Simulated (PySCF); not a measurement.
# NEVPT2(3,3)/STO-3G run of AlO (oxoaluminum)

What is the energy change on altering one bond length of AlO (oxoaluminum) at NEVPT2(3,3)/STO-3G? 

Program for the calculation: PySCF 2.14.0.

17 further runs of the same task are left out: 7 that didn't finish, 10 set aside as unsound or not needed.

**1. The molecule**

AlO has 2 atoms, charge 0, and is taken as a doublet. As SMILES, `[O]=[Al]`. Geometry: relaxed at PBE0-D4/def2-TZVP.

Bond lengths: O1–Al2 1.620 Å.

**2. The energy at NEVPT2(3,3)/STO-3G**

The input, start.xyz:

```xyz
2

O      0.000000     0.000000    -0.024920
Al     0.000000     0.000000     1.594970
```

The input, calc.py:

```python
# oxoaluminum
import numpy
from pyscf import gto, scf, mp, mcscf, mrpt

molecule = gto.M(
    atom='start.xyz',
    max_memory=1860,
    verbose=3,
    basis='sto-3g',
    spin=1,
)

mf = scf.ROHF(molecule)
mf.conv_tol = 1e-10
mf.kernel()
if not mf.converged:
    mf = mf.newton().run(mf.mo_coeff, mf.mo_occ)

pt = mp.MP2(scf.addons.convert_to_uhf(mf)).run()
noons, natorbs = mcscf.addons.make_natural_orbitals(pt)
print('natural occupations', numpy.round(noons[:40], 4))
cas = mcscf.CASSCF(mf, 3, 3)
cas.fix_spin_(ss=0.75)
cas.natorb = True
cas.kernel(natorbs)
e_pt2 = mrpt.NEVPT(cas).kernel()
energy = cas.e_tot + e_pt2
print('Final energy', energy)
```

Command:

```console
$ OMP_NUM_THREADS=1 python calc.py
```

Log:

```text
converged SCF energy = -312.76774241296
E(UMP2) = -312.825343194785  E_corr = -0.0576007818251917
E(SCS-UMP2) = -312.825078229324  E_corr = -0.0573358163646419
natural occupations [2.     2.     2.     1.9995 1.9994 1.9994 1.9967 1.9838 1.9838 1.9738
 1.0023 0.0249 0.0249 0.0116]
CASSCF energy = -312.778498233093
CASCI E = -312.778498233093  E(CI) = -1.89582116923094  S^2 = 0.7500000
Sr    (-1)',   E = -0.00513836128950
Si    (+1)',   E = -0.00417611241272
Sijrs (0)  ,   E = -0.00840386583917
Sijr  (+1) ,   E = -0.01252023139194
Srsi  (-1) ,   E = -0.00452097235564
Srs   (-2) ,   E = -0.00506574302900
Sij   (+2) ,   E = -0.00315561432493
Sir   (0)' ,   E = -0.00951365319929
Nevpt2 Energy = -0.052494553842193
Final energy -312.8309927869347
```

Run time: 0.7 s. Hardware: 1 thread of Arm Neoverse V2, shared host; peak memory 0.12 GiB.

**3. The distorted shape at the same level**

The input, calc.py:

```python
import numpy
from pyscf import gto, scf, mp, mcscf, mrpt

mol = gto.M(
    atom=[
    ('O', (0.000000, -0.000000, -0.834830)),
    ('Al', (-0.000000, 0.000000, 1.594970)),
],
    basis='sto-3g',
    verbose=3,
    max_memory=1860,
    spin=1,
)

mf = mol.ROHF()
mf.conv_tol = 1e-10
mf.kernel()
if not mf.converged:
    mf = mf.newton().run(mf.mo_coeff, mf.mo_occ)

pt = mp.MP2(scf.addons.convert_to_uhf(mf)).run()
noons, natorbs = mcscf.addons.make_natural_orbitals(pt)
print('natural occupations', numpy.round(noons[:40], 4))
cas = mcscf.CASSCF(mf, 3, 3)
cas.fix_spin_(ss=0.75)
cas.natorb = True
cas.kernel(natorbs)
e_pt2 = mrpt.NEVPT(cas).kernel()
e_final = cas.e_tot + e_pt2
print(f'total energy: {e_final:.8f} hartree')
```

Command:

```console
$ OMP_NUM_THREADS=1 python calc.py
```

Log:

```text
converged SCF energy = -312.619988723217
E(UMP2) = -312.661587442857  E_corr = -0.0415987196398158
E(SCS-UMP2) = -312.664314568954  E_corr = -0.0443258457370471
natural occupations [2.     2.     2.     1.9995 1.9993 1.9993 1.9963 1.992  1.992  1.9722
 0.9935 0.0193 0.0183 0.0183]
CASSCF energy = -312.633513943507
CASCI E = -312.633513943507  E(CI) = -1.73186889739429  S^2 = 0.7500000
Sr    (-1)',   E = -0.00317606511502
Si    (+1)',   E = -0.00022572689497
Sijrs (0)  ,   E = -0.00454666157563
Sijr  (+1) ,   E = -0.00675122283140
Srsi  (-1) ,   E = -0.00424307519329
Srs   (-2) ,   E = -0.00615402510086
Sij   (+2) ,   E = -0.00105121889730
Sir   (0)' ,   E = -0.00640264630500
Nevpt2 Energy = -0.032550641913462
total energy: -312.66606459 hartree
```

Run time: 1.4 s. Hardware: 1 thread of Arm Neoverse V2, shared host; peak memory 0.12 GiB.

**4. What came out**

At NEVPT2(3,3)/STO-3G:

| quantity | value |
| --- | --- |
| first shape: total energy | -312.83099 Eh |
| first shape: dipole moment (Hartree–Fock density) | 1.83 D |
| distorted shape: total energy | -312.66606 Eh |
| distorted shape: dipole moment (Hartree–Fock density) | 5.90 D |
| energy change with the O1–Al2 bond stretched from 1.620 to 2.430 Å | 4.488 eV |

With the O1–Al2 bond stretched from 1.620 to 2.430 Å the energy rises by 4.49 eV (433 kJ/mol). The first shape isn't relaxed at this level, so the change isn't measured from a minimum. The minimal basis adds a large error of its own.
